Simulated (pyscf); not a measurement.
CH₄ + HO–SiH₂–O–SiH₃ -> H₃C–O–SiH₃ + HO–SiH₃, a four-centre exchange (singlet surface; C–H, O–Si broken, C–O, H–Si formed). Single points on ωB97X-D3(BJ)/def2-SVP structures (PySCF, gas phase). Energies in kcal/mol from the separated reactants.

Small-basis levels: PySCF, no dispersion term, spherical d functions. AM1 to PM7: differences of heats of formation from MOPAC. Cost: rough CPU time at the saddle relative to B3LYP/6-31G*, from one job on a shared machine.

```tsv
level	barrier	reaction energy	cost
HF/STO-3G	156.1	+30.2	0.04
PBE/6-31G*	102.4	+49.2	1
B3LYP/3-21G	105.6	+56.9	0.7
B3LYP/LANL2DZ	113.0	+51.4	0.7
B3LYP/6-311+G**	115.5	+51.8	2
B3LYP/def2-SVP	114.3	+49.8	1
PM3	105.3	+48.0	–
PM6	107.4	+56.7	–
PM7	119.6	+58.0	–
ωB97M-D3(BJ)/def2-TZVP	117.1	+55.4	–
```

Against the last row the barrier runs from -14.6 (PBE/6-31G*) to +39.0 kcal/mol (HF/STO-3G). ωB97M-D3(BJ)/def2-TZVP has limits of its own. On the product side the descent ends in a complex (not fully relaxed), 4.4 kcal/mol under the separated species and 67.2 kcal/mol under the saddle at ωB97X-D3(BJ)/def2-TZVP. The same reactants have a lower exit, to HO–SiH₂–O–SiH₂• + H• + CH₄ (no saddle counted: cutting one bond costs +98.2 kcal/mol at ωB97M-D3(BJ), against +117.1 kcal/mol here). H₃C–O–SiH₃ lies 23.7 kcal/mol over its isomer H₃C–SiH₂–OH (electronic energy, ωB97M-D3(BJ)). One saddle was located; it need not be the lowest between these sides.
